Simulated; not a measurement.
Input file for the program: U-CCSD(T)/cc-pVTZ on CH2O (SMILES C=O), a point of a bond scan (R = 2.547 Å).

Input:
```yaml
crystal:
  periodic: [false, false, false]
  atoms:
    - {symbol: C, position_ang: [-0.51670579, 0.09829943, 0.00047919]}
    - {symbol: O, position_ang: [0.66103162, -0.12575634, -0.00061304]}
    - {symbol: H, position_ang: [-2.24802775, -1.77019812, 0.00104803]}
    - {symbol: H, position_ang: [-0.91856377, 1.13034498, 0.00130264]}
basis:
  gaussian:
    orbitals: cc-pVTZ
correlation: {method: ccsd_t, electrons: outside_noble_gas}
scf: {omitted_lower_state_checks: [cluster_reference]}
magnetization: {spin_polarized: true, initial_magnetization: 0}
```

The log:

```
WARN dft: RAYON_NUM_THREADS=1 ignored (pool sized by the plan → 1); use --threads N
Functional definition: HF
these checks for a lower state are left out or cut short: cluster_reference
integrals: 0.12 GiB planned
505 factors; integrals over basis functions are off by at most 1.6e-3 eV
mean field: 0.15 GiB planned
mean field evaluation 1: about -3092.1373 eV, gradient 2.1e1 eV
mean field evaluation 2: about -3092.1386 eV, gradient 2.1e1 eV
mean field evaluation 4: about -3094.0422 eV, gradient 1.9e0 eV
mean field evaluation 8: about -3094.0769 eV, gradient 3.7e-3 eV
mean field evaluation 16: about -3096.3982 eV, gradient 1.9e-2 eV
mean field evaluation 32: about -3096.3948 eV, gradient 1.1e-1 eV
mean field evaluation 64: about -3091.1650 eV, gradient 4.6e-2 eV
mean field evaluation 96: about -3096.0833 eV, gradient 3.4e0 eV
mean field -3096.39608808 eV, -113.7904574243 hartree, gradient 2.2e-6 eV, S^2 0.952387; 11 other end points of the search recorded, 0 dependent functions left out
2 core orbitals not correlated
reference -3096.39608808 eV, -113.7904574243 hartree; 6, 6 occupied and 80, 80 virtual orbitals, 505 factors
second order -10.14246385 eV of doubles, -0.00000000 eV of singles
coupled cluster: 0.36 GiB planned
cycle   1  -9.87051280 eV  change    2.7e-1 eV  update   1.0e-1
cycle   2  -10.23349125 eV  change   -3.6e-1 eV  update   3.6e-2
cycle   3  -10.34860860 eV  change   -1.2e-1 eV  update   2.3e-2
cycle   4  -10.34155306 eV  change    7.1e-3 eV  update   1.1e-2
cycle   5  -10.34866339 eV  change   -7.1e-3 eV  update   7.8e-3
cycle   6  -10.35515215 eV  change   -6.5e-3 eV  update   5.4e-3
cycle   7  -10.35960085 eV  change   -4.4e-3 eV  update   4.3e-3
cycle   8  -10.36529380 eV  change   -5.7e-3 eV  update   3.1e-3
cycle   9  -10.36878948 eV  change   -3.5e-3 eV  update   1.8e-3
cycle  10  -10.36894490 eV  change   -1.6e-4 eV  update   7.1e-4
cycle  11  -10.36982960 eV  change   -8.8e-4 eV  update   2.8e-4
cycle  12  -10.36978409 eV  change    4.6e-5 eV  update   1.2e-4
cycle  13  -10.36988375 eV  change   -1.0e-4 eV  update   5.5e-5
cycle  14  -10.36987673 eV  change    7.0e-6 eV  update   2.9e-5
cycle  15  -10.36985538 eV  change    2.1e-5 eV  update   1.4e-5
cycle  16  -10.36986488 eV  change   -9.5e-6 eV  update   5.8e-6
cycle  17  -10.36986600 eV  change   -1.1e-6 eV  update   2.9e-6
coupled cluster: 0.36 GiB planned
perturbative correction -0.51061000 eV, -0.0187645715 hartree
WARN: the results are in doubt because among natural orbitals full CI differs from the method by -0.152 eV
Total energy: -3107.27656408 eV, -114.1903075422 hartree
In doubt: among natural orbitals full CI differs from the method by -0.152 eV
Checks for a lower state left out: cluster_reference
```

Self-consistency was reached. Its determinant has ⟨S²⟩ = 0.95, a mixture of spin states.

Warnings raised: large difference.

Cost: roughly 14 core-seconds.
